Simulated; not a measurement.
We consider CsCl-type TlCl, described by r²SCANh (plane waves, PAW).

Settings: plane-wave cutoff 600 eV, 6×6×6 k mesh, scalar-relativistic PAW data made under PBE.

The elastic tensor was computed at the level's own relaxed cell. The volume below is that of the starting cell, a = 3.84 Å, taken as an approximation to the relaxed one.

Hill averages of the elastic tensor: K = 27.9 GPa, G = 11.2 GPa. Volume 28.312 Å³/atom, mean atomic mass 119.918 u.

**Question.** Work out the density, the sound velocities of a polycrystal and the elastic Debye temperature from these moduli and this volume.

**Answer.** ρ = 1.66054 × 119.918/28.312 = 7.033 g/cm³. v_l = √[(K + 4G/3)/ρ] = 2.468 km/s and v_t = √(G/ρ) = 1.262 km/s. The mean follows from 3/v_m³ = 1/v_l³ + 2/v_t³: v_m = 1.414 km/s. Θ_D = (ħ/k_B) v_m (6π²/V)^(1/3) = 76.38 K Å s/km × 1.414 × 1.2789 Å⁻¹ = 138 K, counting all atoms of the cell.

The program is a first-principles code.
